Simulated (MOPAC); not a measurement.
**C2H3NOS (SMILES N#CC[SH]=O): a first try and a second**

Wanted: the energy of C2H3NOS, PM6-D3 (COSMO toluene).

Program for the calculation: MOPAC 23.2.5.

3 further runs of the same task are left out: 1 that didn't finish, 2 set aside as unsound or not needed.

**1. Starting point**

C2H3NOS has 8 atoms, charge 0, and is taken as a singlet. As SMILES, `N#CC[SH]=O`. Geometry: relaxed at GFN2-xTB. This is one conformer, not always the lowest.

Bond lengths: N1–C2 1.144 Å, C2–C3 1.425 Å, C3–S4 1.896 Å, S4–O5 1.454 Å, C3–H6 1.090 Å, C3–H7 1.091 Å, S4–H8 1.422 Å. Angles: N1–C2–C3 178.0°, C2–C3–S4 110.0°, C3–S4–O5 105.1°, C2–C3–H6 111.6°, C2–C3–H7 111.3°, S4–C3–H6 106.6°, S4–C3–H7 106.9°, C3–S4–H8 90.4°, O5–S4–H8 104.7°, H6–C3–H7 110.2°.

**2. First attempt**

The input, input.mop:

```
PM6-D3 EPS=2.37 ITRY=3 1SCF PL AUX(PRECISION=6) THREADS=1
C2H3NOS

N      0.932450 1    -1.851000 1     1.458830 1
C      0.748540 1    -0.861860 1     0.913930 1
C      0.477980 1     0.349710 1     0.214740 1
S     -1.330310 1     0.381140 1    -0.355070 1
O     -1.345780 1     1.253420 1    -1.518770 1
H      1.090070 1     0.440190 1    -0.683220 1
H      0.622950 1     1.218710 1     0.857440 1
H     -1.195890 1    -0.930310 1    -0.887870 1
```

Run with:

```
$ mopac input.mop
```

input.out:

```text
MOPAC v23.2.5
PM6-D3 CALCULATION RESULTS

 *  PM6-D3     - CORRECT DISPERSION USING D3 METHOD
 *  EPS=2.37   - USE COSMO IMPLICIT SOLVATION MODEL
 *  1SCF       - DO 1 SCF AND THEN STOP
 *  THREADS=1  - MULTI-THREADING NOT USED
 *  ITRY=      - DO A MAXIMUM OF     3 ITERATIONS FOR SCF
 *  AUX        - OUTPUT AUXILIARY INFORMATION
 *  PL         - MONITOR CONVERGENCE IN DENSITY MATRIX
PM6-D3 EPS=2.37 ITRY=3 1SCF PL AUX(PRECISION=6) THREADS=1
 C2H3NOS

   ATOM   CHEMICAL          X               Y               Z
  NUMBER   SYMBOL      (ANGSTROMS)     (ANGSTROMS)     (ANGSTROMS)

     1       N          0.93245000  *  -1.85100000  *   1.45883000  *
     2       C          0.74854000  *  -0.86186000  *   0.91393000  *
     3       C          0.47798000  *   0.34971000  *   0.21474000  *
     4       S         -1.33031000  *   0.38114000  *  -0.35507000  *
     5       O         -1.34578000  *   1.25342000  *  -1.51877000  *
     6       H          1.09007000  *   0.44019000  *  -0.68322000  *
     7       H          0.62295000  *   1.21871000  *   0.85744000  *
     8       H         -1.19589000  *  -0.93031000  *  -0.88787000  *

          CARTESIAN COORDINATES

    NO.       ATOM           X           Y           Z

     1         N          0.9325     -1.8510      1.4588
     2         C          0.7485     -0.8619      0.9139
     3         C          0.4780      0.3497      0.2147
     4         S         -1.3303      0.3811     -0.3551
     5         O         -1.3458      1.2534     -1.5188
     6         H          1.0901      0.4402     -0.6832
     7         H          0.6230      1.2187      0.8574
     8         H         -1.1959     -0.9303     -0.8879

           Empirical Formula: C2 H3 N O S  =     8 atoms

      MOLECULAR POINT GROUP   :   C1

      RHF CALCULATION, NO. OF DOUBLY OCCUPIED LEVELS = 14

 ALL CONVERGERS ARE NOW FORCED ON
 SHIFT=10, PULAY ON, CAMP-KING ON
 AND ITERATION COUNTER RESET

 ITERATION   1 PLS= 0.100E+01 0.000E+00 ENERGY     3869.911535 DELTAE 3769.9115349
 ITERATION   2 PLS= 0.122E+01 0.000E+00 ENERGY      109.099451 DELTAE-3760.8120837

          """""""""""""UNABLE TO ACHIEVE SELF-CONSISTENCE

          DELTAE=  -0.3761E+04     DELTAP=   0.1598E+00

 -------------------------------------------------------------------------------
 PM6-D3 EPS=2.37 ITRY=3 1SCF PL AUX(PRECISION=6) THREADS=1
 C2H3NOS

     A FAILURE HAS OCCURRED, TREAT RESULTS WITH CAUTION!!
      ++++----**** FAILED TO ACHIEVE SCF. ****----++++

                              PM6-D3 CALCULATION

 FOR SOME REASON THE SCF CALCULATION FAILED.

 THE RESULTS WOULD BE MEANINGLESS, SO WILL NOT BE PRINTED.
 TRY TO FIND THE REASON FOR THE FAILURE BY USING 'PL'.

 CHECK YOUR GEOMETRY AND ALSO TRY USING SHIFT OR PULAY.

 CLOSED-SHELL ORGANIC MOLECULES SHOULD HAVE GOOD SCF CONVERGENCE,
 CHECK THEIR TOTAL CHARGE WITH THE 'LEWIS' KEYWORD,
 AND CHECK THEIR PROTONATION WITH THE 'ADD-H' KEYWORD.

   ATOM   CHEMICAL          X               Y               Z
  NUMBER   SYMBOL      (ANGSTROMS)     (ANGSTROMS)     (ANGSTROMS)

     1       N          0.93245000  *  -1.85100000  *   1.45883000  *
     2       C          0.74854000  *  -0.86186000  *   0.91393000  *
     3       C          0.47798000  *   0.34971000  *   0.21474000  *
     4       S         -1.33031000  *   0.38114000  *  -0.35507000  *
     5       O         -1.34578000  *   1.25342000  *  -1.51877000  *
     6       H          1.09007000  *   0.44019000  *  -0.68322000  *
     7       H          0.62295000  *   1.21871000  *   0.85744000  *
     8       H         -1.19589000  *  -0.93031000  *  -0.88787000  *

          THE SCF CALCULATION FAILED.

          UNABLE TO ACHIEVE SELF-CONSISTENCE

 *                                                                            *
 *     Error and normal termination messages reported in this calculation     *
 *                                                                            *
 * THE SCF CALCULATION FAILED.                                                *
 * UNABLE TO ACHIEVE SELF-CONSISTENCE                                         *
 * JOB ENDED NORMALLY                                                         *
 *                                                                            *

 TOTAL JOB TIME:             0.02 SECONDS

 == MOPAC DONE ==
```

It took 0.04 s on 1 thread of Arm Neoverse N1, shared host.

**3. What went wrong**

The iterations ended before the threshold was met.

The telling line is `THE SCF CALCULATION FAILED.`. The cause is that the iteration cap is too low for convergence.

**4. The mended input**

The input, mol.mop:

```
PM6-D3 PL 1SCF EPS=2.37 AUX(PRECISION=9) THREADS=1
C2H3NOS, PM6-D3
N#CC[SH]=O
N      0.932450 +1    -1.851000 +1     1.458830 +1
C      0.748540 +1    -0.861860 +1     0.913930 +1
C      0.477980 +1     0.349710 +1     0.214740 +1
S     -1.330310 +1     0.381140 +1    -0.355070 +1
O     -1.345780 +1     1.253420 +1    -1.518770 +1
H      1.090070 +1     0.440190 +1    -0.683220 +1
H      0.622950 +1     1.218710 +1     0.857440 +1
H     -1.195890 +1    -0.930310 +1    -0.887870 +1
```

Run with:

```
$ mopac mol.mop
```

mol.out:

```text
MOPAC v23.2.5
PM6-D3 CALCULATION RESULTS
[...]
           Empirical Formula: C2 H3 N O S  =     8 atoms
      MOLECULAR POINT GROUP   :   C1
[...]
     SCF FIELD WAS ACHIEVED
[...]
          FINAL HEAT OF FORMATION =          2.28888 KCAL/MOL =       9.57666 KJ/MOL
          VAN DER WAALS AREA      =        116.06 SQUARE ANGSTROMS
          DIELECTRIC ENERGY       =         -0.36443 EV
          COSMO AREA              =        116.06 SQUARE ANGSTROMS
          COSMO VOLUME            =        101.44 CUBIC ANGSTROMS
          IONIZATION POTENTIAL    =          9.273060 EV
          HOMO LUMO ENERGIES (EV) =         -9.273 -0.176
          NO. OF FILLED LEVELS    =         14
          MOLECULAR WEIGHT        =         89.1118         POINT GROUP:  C1
[...]
                             CARTESIAN COORDINATES
   1    N        0.932450000    -1.851000000     1.458830000
   2    C        0.748540000    -0.861860000     0.913930000
   3    C        0.477980000     0.349710000     0.214740000
   4    S       -1.330310000     0.381140000    -0.355070000
   5    O       -1.345780000     1.253420000    -1.518770000
   6    H        1.090070000     0.440190000    -0.683220000
   7    H        0.622950000     1.218710000     0.857440000
   8    H       -1.195890000    -0.930310000    -0.887870000
           Empirical Formula: C2 H3 N O S  =     8 atoms
      MOLECULAR POINT GROUP   :   C1
[...]
              NET ATOMIC CHARGES AND DIPOLE CONTRIBUTIONS
  ATOM NO.   TYPE          CHARGE      No. of ELECS.   s-Pop       p-Pop       d-Pop
    1          N          -0.279019        5.2790     1.80647     3.47255
    2          C           0.153156        3.8468     1.11112     2.73572
    3          C          -0.562045        4.5620     1.11895     3.44309
    4          S           0.945664        5.0543     1.83223     2.86979     0.35232
    5          O          -0.783357        6.7834     1.87307     4.91029
    6          H           0.220666        0.7793     0.77933
    7          H           0.219009        0.7810     0.78099
    8          H           0.085926        0.9141     0.91407
 DIPOLE           X         Y         Z       TOTAL
 POINT-CHG.    -1.651    -0.718     2.051     2.729
 HYBRID         1.041     0.455    -1.089     1.574
 SUM           -0.610    -0.263     0.961     1.168
[...]
 * JOB ENDED NORMALLY *
[...]
```

Run time: 0.04 s. Hardware: 1 thread of Arm Neoverse N1, shared host.

**5. Results**

Level: PM6-D3 (COSMO toluene).

| quantity | value |
| --- | --- |
| dipole moment | 1.17 D |
| HOMO energy | -9.27 eV |
| LUMO energy | -0.18 eV |
| HOMO–LUMO gap | 9.10 eV |
| heat of formation | 2.3 kcal/mol |
